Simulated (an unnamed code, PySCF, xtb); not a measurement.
Protons, H atoms and electrons added to or taken from CC(=O)O. All species are isolated molecules in the gas phase. One relaxed conformer stands for each flexible species; it need not be the lowest. Strings in code marks are SMILES.

Quantity: bond dissociation enthalpy (X–H) at 298 K, in kcal/mol. HF references are unrestricted for open shells and restricted for singlets. Enthalpy corrections at 298 K come from GFN2-xTB frequencies (xtb).

Level 1: frozen-core MP2/cc-pVTZ // B3LYP-D3(BJ)/def2-TZVP (unnamed code)
Level 2: M06-2X/6-31G* // B3LYP-D3(BJ)/def2-TZVP (PySCF)
Level 3: PBE/6-31G* // B3LYP-D3(BJ)/def2-TZVP (PySCF)
Level 4: HF/6-31G* // B3LYP-D3(BJ)/def2-TZVP (PySCF)

| species | level 1 | level 2 | level 3 | level 4 |
|---|---|---|---|---|
| H atom removed from C1: `OC([CH2])=O` | 99.3 | 98.2 | 95.0 | 72.8 |
